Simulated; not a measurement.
Molecular dynamics of CHBCl

The input (input.yaml):

```yaml
crystal:
  periodic: [false, false, false]
  atoms:
    - { symbol: C, position_ang: [-0.473457, 0.553559, -0.413063] }
    - { symbol: B, position_ang: [0.300032, -0.350748, 0.261361] }
    - { symbol: Cl, position_ang: [1.261756, -1.475136, 1.099297] }
    - { symbol: H, position_ang: [-1.088331, 1.272325, -0.947595] }
magnetization:
  spin_polarized: true
  initial_magnetization: 1
basis:
  gaussian: { orbitals: def2-SVP }
hamiltonian:
  xc: pbe
  dispersion: d4
md:
  timestep: 0.5
  n_steps: 129
  ensemble: nvt_langevin
  temperature: 2000.0
  initial_velocities: maxwell_boltzmann
  seed: 679830
  friction: 0.005
```

Launched with:

```bash
$ dft run input.yaml --threads 1 --pin off --max-ram 2048MiB --backend cpu --events-out ev --progress --plain --runs-dir out
```

It starts from a relaxed structure.

Output, in part (step lines, the closing report, with atoms numbered from 0):

```
md step     0: t =     0.00 fs  T =  1500.0 K  F+E_penalty+E_count = -14236.88291177 eV  E_kin = 0.775560 eV  (805 SCF iters)
[... lines left out ...]
Total energy: -14236.48060889 eV, -523.1810125437 hartree
Atom 0 at    -0.986628    -0.204154    -0.356259 Å, force    -1.002427     0.572728     0.335956 eV/Å
Atom 1 at     0.145517    -0.718582     0.232400 Å, force    -1.023330     0.371277    -0.241000 eV/Å
Atom 2 at     1.493663    -1.104438     1.079539 Å, force     1.789301    -0.662353     0.665589 eV/Å
Atom 3 at    -1.891728     0.290145     0.065333 Å, force     0.236455    -0.281653    -0.760545 eV/Å
Dipole moment:     0.159951    -0.078576     0.289192 e Å
```

The steps, from the saved trajectory:

```
time (fs)  T (K)  potential energy less start (eV)
      0.0   1500                             0.000
      2.0   1414                             0.023
      4.0   1384                             0.033
      6.0   1419                             0.042
      8.0   1481                             0.055
     10.0   1382                             0.079
     12.0   1357                             0.113
     14.0   1020                             0.149
     16.0    940                             0.178
     18.0   1034                             0.203
     20.0    810                             0.224
     22.0    714                             0.222
     24.0    782                             0.214
     26.0    797                             0.205
     28.0    998                             0.197
     30.0   1068                             0.182
     32.0   1029                             0.159
     34.0   1091                             0.139
     36.0   1125                             0.105
     38.0   1274                             0.100
     40.0   1340                             0.098
     42.0   1320                             0.135
     44.0   1273                             0.155
     46.0   1226                             0.140
     48.0    847                             0.187
     50.0    847                             0.193
     52.0    731                             0.256
     54.0    574                             0.264
     56.0    550                             0.290
     58.0    495                             0.332
     60.0    429                             0.357
     62.0    438                             0.406
     64.0    430                             0.409
```

All steps were run. The mean temperature of the second half is 56 % below the set value. A run of 0.065 ps of so small a system gives no equilibrium averages.

The same pairs are bonded in the first frame and the last. Pairs count as bonded within 1.25 times the sum of covalent radii (0.12 Å more for H–H).

Last frame:

```xyz
4
Properties=species:S:1:pos:R:3
C -0.987 -0.204 -0.356
B 0.145 -0.719 0.232
Cl 1.494 -1.104 1.079
H -1.892 0.290 0.065
```

Time of the run: 8.6 min on 1 thread of Arm Neoverse V1, on a shared host, peak memory 0.11 GiB.
